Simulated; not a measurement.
Born–Oppenheimer molecular dynamics of H$_{4}$NOSi (7 atoms, charge 0, multiplicity 2). It starts at the highest image of a converged band. Of that band: The profile has 2 maxima (images 1, 5) with wells between them (image 2): this band takes more than one step, which may be the mechanism or a detour left from its start path. Neighbouring images differ by up to 1.7 eV, so the band resolves the path poorly. A vibrational analysis at the climbing image gives one clearly imaginary mode, 1127i cm⁻¹: a first-order saddle point.

Computed with UKS PBE-D4/def2-SVP.

| Quantity | Value |
| --- | --- |
| ensemble | NVE (velocity Verlet) |
| time step | 0.5 fs |
| steps asked | 200 |
| starting velocities drawn for | 100 K |
| seed | 10195 |

Frames 0.5 fs apart, positions in Å.

Velocities at 30.0 fs (Å/ps):

```
N -0.32 1.55 0.65
Si 1.84 -8.76 -1.38
O -0.59 7.71 -0.57
H -11.43 0.23 5.52
H 7.66 -0.89 -7.05
H -50.25 84.03 51.10
H 16.50 16.66 -11.06
```

```xyz
7
Properties=species:S:1:pos:R:3 time_fs=30.0 energy_less_start_eV=-0.793 T=1327
N -0.537 0.703 -0.621
Si 0.407 0.737 0.880
O 1.169 -0.967 0.541
H -0.886 1.563 -1.052
H -0.963 -0.142 -1.017
H -0.323 -0.299 1.924
H 0.796 -1.266 -0.306
7
Properties=species:S:1:pos:R:3 time_fs=30.5 energy_less_start_eV=-0.870 T=1446
N -0.537 0.704 -0.621
Si 0.408 0.732 0.880
O 1.169 -0.963 0.541
H -0.892 1.563 -1.050
H -0.959 -0.142 -1.020
H -0.348 -0.256 1.950
H 0.804 -1.258 -0.312
7
Properties=species:S:1:pos:R:3 time_fs=31.0 energy_less_start_eV=-0.950 T=1571
N -0.537 0.705 -0.621
Si 0.409 0.728 0.879
O 1.169 -0.959 0.541
H -0.898 1.563 -1.047
H -0.955 -0.142 -1.024
H -0.372 -0.209 1.975
H 0.813 -1.249 -0.319
7
Properties=species:S:1:pos:R:3 time_fs=31.5 energy_less_start_eV=-1.034 T=1700
N -0.538 0.706 -0.620
Si 0.410 0.722 0.878
O 1.168 -0.954 0.541
H -0.904 1.562 -1.045
H -0.951 -0.142 -1.026
H -0.396 -0.161 2.000
H 0.823 -1.240 -0.327
7
Properties=species:S:1:pos:R:3 time_fs=32.0 energy_less_start_eV=-1.119 T=1831
N -0.538 0.708 -0.620
Si 0.410 0.717 0.877
O 1.168 -0.950 0.541
H -0.911 1.561 -1.043
H -0.947 -0.141 -1.029
H -0.419 -0.109 2.025
H 0.833 -1.231 -0.335
7
Properties=species:S:1:pos:R:3 time_fs=32.5 energy_less_start_eV=-1.204 T=1963
N -0.538 0.709 -0.619
Si 0.411 0.711 0.876
O 1.167 -0.944 0.541
H -0.917 1.560 -1.040
H -0.943 -0.140 -1.032
H -0.441 -0.054 2.050
H 0.844 -1.221 -0.344
7
Properties=species:S:1:pos:R:3 time_fs=33.0 energy_less_start_eV=-1.288 T=2092
N -0.538 0.711 -0.618
Si 0.412 0.705 0.875
O 1.167 -0.939 0.541
H -0.924 1.559 -1.038
H -0.938 -0.138 -1.034
H -0.462 0.003 2.074
H 0.856 -1.211 -0.352
7
Properties=species:S:1:pos:R:3 time_fs=33.5 energy_less_start_eV=-1.368 T=2216
N -0.538 0.712 -0.617
Si 0.413 0.698 0.874
O 1.166 -0.933 0.542
H -0.931 1.558 -1.036
H -0.934 -0.136 -1.036
H -0.482 0.062 2.096
H 0.869 -1.200 -0.360
7
Properties=species:S:1:pos:R:3 time_fs=34.0 energy_less_start_eV=-1.445 T=2334
N -0.538 0.714 -0.617
Si 0.414 0.691 0.873
O 1.165 -0.928 0.542
H -0.938 1.557 -1.034
H -0.929 -0.134 -1.037
H -0.500 0.124 2.118
H 0.883 -1.189 -0.367
7
Properties=species:S:1:pos:R:3 time_fs=34.5 energy_less_start_eV=-1.514 T=2442
N -0.538 0.716 -0.616
Si 0.414 0.684 0.871
O 1.164 -0.921 0.542
H -0.945 1.555 -1.032
H -0.924 -0.132 -1.039
H -0.516 0.188 2.139
H 0.898 -1.177 -0.374
7
Properties=species:S:1:pos:R:3 time_fs=35.0 energy_less_start_eV=-1.576 T=2537
N -0.538 0.718 -0.615
Si 0.415 0.677 0.870
O 1.163 -0.915 0.543
H -0.952 1.554 -1.030
H -0.920 -0.130 -1.040
H -0.530 0.253 2.157
H 0.914 -1.163 -0.379
7
Properties=species:S:1:pos:R:3 time_fs=35.5 energy_less_start_eV=-1.628 T=2618
N -0.538 0.720 -0.614
Si 0.415 0.669 0.869
O 1.162 -0.909 0.544
H -0.959 1.553 -1.028
H -0.915 -0.129 -1.041
H -0.543 0.320 2.174
H 0.931 -1.150 -0.384
```

Of the whole run (100 fs, mean temperature of the second half 1822 K): The conserved energy stayed within 0.19 meV per atom of its start (net change 0.0081 meV per atom), so the integration is sound. The system heated up, since it started high on the potential surface and ran downhill. A run of 0.1 ps of so small a system gives no equilibrium averages.

Run time: 3.2 min on 2 threads of Arm Neoverse V2, with other jobs on the host, peak memory 0.13 GiB.
